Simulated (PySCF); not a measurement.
Numbering as in the mapped SMILES `[CH3:1][S+:2]([CH3:3])([CH3:4])=[O:5]`; H(Xn) means a hydrogen on atom n.

Geometry: PBE0-D3(BJ)/def2-SVP; GIAO shifts from PySCF, gas phase, non-relativistic, averaged over equivalent atoms.

At PBE0/pcSseg-1 (137 basis functions, 11 s wall time on 1 thread of an x86-64 server CPU, shared host):
```
            atoms  δ (ppm)
         C1/C3/C4     43.1
               S2    265.6
               O5    124.7
H(C1)/H(C3)/H(C4)     3.40
```

References, each an isolated molecule treated in the same way: ¹³C (σref 184.41) and ¹H (σref 31.27) against TMS; ³³S (σref 495.66) vs CS2; ¹⁷O (σref 334.56) against H2O.

Question: Predict the values at KT3/pcSseg-2 on the same geometry.

Answer: 
| atoms | δ at KT3/pcSseg-2 | change |
| --- | --- | --- |
| C1/C3/C4 | 42.3 | -0.8 |
| S2 | 301.0 | +35.4 |
| O5 | 124.2 | -0.5 |
| H(C1)/H(C3)/H(C4) | 3.34 | -0.06 |

δ = σ(ref) − σ, references computed at the same level: TMS for ¹³C (181.31 ppm) and ¹H (31.35 ppm); ³³S (525.97 ppm) vs CS2; H2O for ¹⁷O (323.80 ppm).

The largest change is at S2 (sulfur bonded to 3 C, O). Cost: 313 basis functions, 58 s wall time on 1 thread of an x86-64 server CPU, shared host.

Experimental scales use liquid or dissolved standards, which lie at an offset from isolated H2O (liquid H2O: subtract about 36 ppm).
